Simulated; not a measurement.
**Molecular dynamics of C₃H₄ClFO**

input.yaml

```yaml
crystal:
  periodic: [false, false, false]
  atoms:
    - { symbol: F, position_ang: [-0.920437, -1.354868, 1.212449] }
    - { symbol: C, position_ang: [0.078012, -0.681836, 0.57423] }
    - { symbol: Cl, position_ang: [1.74768, -1.498472, 0.925453] }
    - { symbol: C, position_ang: [-0.167807, -0.224236, -0.900738] }
    - { symbol: C, position_ang: [-0.287084, 1.306026, -0.446838] }
    - { symbol: O, position_ang: [0.197263, 0.747647, 1.136472] }
    - { symbol: H, position_ang: [0.669386, -0.503385, -1.562293] }
    - { symbol: H, position_ang: [-1.102096, -0.666529, -1.291716] }
    - { symbol: H, position_ang: [-0.819252, 1.052881, 1.136871] }
    - { symbol: H, position_ang: [0.687335, 1.771674, -0.780791] }
magnetization:
  spin_polarized: true
basis:
  gaussian: { orbitals: STO-3G }
hamiltonian:
  xc: r2scan
  dispersion: d4
md:
  timestep: 0.5
  n_steps: 200
  ensemble: nve
  temperature: 300.0
  initial_velocities: maxwell_boltzmann
  seed: 7577
```

Run as:

```bash
$ dft run input.yaml --threads 1 --pin off --max-ram 2048MiB --backend cpu --events-out ev --progress --plain --runs-dir out
```

It starts at the highest image of a converged band. Of that band: Neighbouring images differ by up to 2.5 eV, so the band resolves the path poorly. A vibrational analysis at the climbing image gives one clearly imaginary mode, 1079i cm⁻¹: a first-order saddle point.

Output, in part (step lines, the closing report, with atoms numbered from 0):

```
md step     0: t =     0.00 fs  T =   300.0 K  F+E_penalty+E_count = -20212.70770520 eV  E_kin = 0.310224 eV  conserved = -20212.39748120 eV  (39 SCF iters)
md step     1: t =     0.50 fs  T =   295.0 K  F+E_penalty+E_count = -20212.70241492 eV  E_kin = 0.305039 eV  conserved = -20212.39737608 eV  (33 SCF iters)
md step     2: t =     1.00 fs  T =   281.1 K  F+E_penalty+E_count = -20212.68781489 eV  E_kin = 0.290729 eV  conserved = -20212.39708627 eV  (34 SCF iters)
md step     3: t =     1.50 fs  T =   262.7 K  F+E_penalty+E_count = -20212.66841009 eV  E_kin = 0.271698 eV  conserved = -20212.39671216 eV  (34 SCF iters)
md step     4: t =     2.00 fs  T =   245.3 K  F+E_penalty+E_count = -20212.65000676 eV  E_kin = 0.253616 eV  conserved = -20212.39639042 eV  (33 SCF iters)
md step     5: t =     2.50 fs  T =   233.4 K  F+E_penalty+E_count = -20212.63761918 eV  E_kin = 0.241392 eV  conserved = -20212.39622679 eV  (33 SCF iters)
md step     6: t =     3.00 fs  T =   229.8 K  F+E_penalty+E_count = -20212.63384138 eV  E_kin = 0.237598 eV  conserved = -20212.39624324 eV  (33 SCF iters)
md step     7: t =     3.50 fs  T =   234.1 K  F+E_penalty+E_count = -20212.63846885 eV  E_kin = 0.242094 eV  conserved = -20212.39637487 eV  (33 SCF iters)
[... lines left out ...]
Total energy: -20214.46270805 eV, -742.8678026659 hartree
Atom 0 at    -0.885795    -1.477626     1.309633 Å, force    -0.794451    -0.366044     0.625433 eV/Å
Atom 1 at    -0.044633    -0.644175     0.691101 Å, force     1.171018     1.155427    -1.534557 eV/Å
Atom 2 at     1.734545    -1.427908     0.810146 Å, force     0.270243    -0.064137     0.386283 eV/Å
Atom 3 at    -0.173032    -0.257229    -0.867097 Å, force    -1.214321    -0.928786     0.687734 eV/Å
Atom 4 at     0.153401     1.245888    -0.317533 Å, force    -6.839668    -4.442597     2.927466 eV/Å
Atom 5 at    -0.052572     0.782577     1.169085 Å, force     1.398290    -1.546188    -1.417321 eV/Å
Atom 6 at     0.532504    -0.682184    -1.624239 Å, force     0.035229     0.115597     1.048528 eV/Å
Atom 7 at    -1.177623    -0.396081    -1.305013 Å, force    -0.192161     0.144107     0.461177 eV/Å
Atom 8 at    -0.889680     1.578901    -0.385268 Å, force     0.971462     2.871396    -1.619912 eV/Å
Atom 9 at     1.019567     1.092625    -0.811735 Å, force     5.194360     3.061223    -1.564830 eV/Å
Dipole moment:    -0.517093     0.239569    -0.463749 e Å
```

The steps, from the saved trajectory:

| time (fs) | T (K) | potential energy less start (eV) | conserved less start (meV/atom) |
| --- | --- | --- | --- |
| 0.0 | 300 | 0.000 | 0.00 |
| 3.0 | 230 | 0.074 | 0.12 |
| 6.0 | 326 | -0.025 | 0.16 |
| 9.0 | 1010 | -0.730 | 0.36 |
| 12.0 | 2923 | -2.709 | 0.28 |
| 15.0 | 3593 | -3.415 | -0.95 |
| 18.0 | 1313 | -1.045 | 0.26 |
| 21.0 | 1108 | -0.832 | 0.31 |
| 24.0 | 2891 | -2.705 | -2.54 |
| 27.0 | 2442 | -2.251 | -3.60 |
| 30.0 | 1771 | -1.519 | 0.21 |
| 33.0 | 1534 | -1.277 | -0.11 |
| 36.0 | 2935 | -2.727 | -0.24 |
| 39.0 | 1758 | -1.487 | 2.15 |
| 42.0 | 2223 | -1.995 | -0.66 |
| 45.0 | 1264 | -0.996 | 0.10 |
| 48.0 | 2349 | -2.119 | -0.01 |
| 51.0 | 2711 | -2.482 | 1.14 |
| 54.0 | 2569 | -2.351 | -0.49 |
| 57.0 | 1098 | -0.822 | 0.31 |
| 60.0 | 2485 | -2.265 | -0.49 |
| 63.0 | 2212 | -1.962 | 1.59 |
| 66.0 | 2811 | -2.607 | -0.99 |
| 69.0 | 1598 | -1.340 | 0.18 |
| 72.0 | 2513 | -2.296 | -0.80 |
| 75.0 | 1146 | -0.847 | 2.82 |
| 78.0 | 2511 | -2.295 | -0.83 |
| 81.0 | 1676 | -1.421 | 0.25 |
| 84.0 | 3330 | -3.147 | -1.35 |
| 87.0 | 1247 | -0.959 | 2.05 |
| 90.0 | 2283 | -2.061 | -1.12 |
| 93.0 | 1945 | -1.701 | 0.06 |
| 96.0 | 3112 | -2.921 | -1.26 |
| 99.0 | 1800 | -1.541 | 0.95 |

The run went to its last step. The conserved energy stayed within 4.6 meV per atom of its start (net change -0.65 meV per atom), so there is no drift, though single steps change it by up to 48 meV in the whole system, a sign of fast motions only just resolved. The system heated up, since it started high on the potential surface and ran downhill. A run of 0.1 ps of so small a system gives no equilibrium averages. The orbitals stay closed-shell, which can raise the energy where a bond breaks towards radicals; this wasn't checked here. Limits of this set-up: minimal basis.

The step under study would form O6–H9 and break C5–H9. These pairs go: O6–H9 1.06 → 1.94 Å, C5–H9 1.69 → 1.10 Å. In the last frame they stand as before the step (other bonds may differ from the relaxed reactants and products). These pairs come and go: their bonding changes 14 times, last at 84 of 100 fs, so the outcome isn't settled. It ends as one piece, C3H4ClFO. Pairs count as bonded within 1.25 times the sum of covalent radii (0.12 Å more for H–H).

Last frame:

```xyz
10
Properties=species:S:1:pos:R:3
F -0.886 -1.478 1.310
C -0.045 -0.644 0.691
Cl 1.734 -1.428 0.810
C -0.173 -0.257 -0.867
C 0.153 1.246 -0.318
O -0.053 0.783 1.169
H 0.532 -0.682 -1.624
H -1.178 -0.396 -1.305
H -0.890 1.579 -0.385
H 1.020 1.093 -0.812
```

Time of the run: 11 min on 1 CPU thread of a shared host.
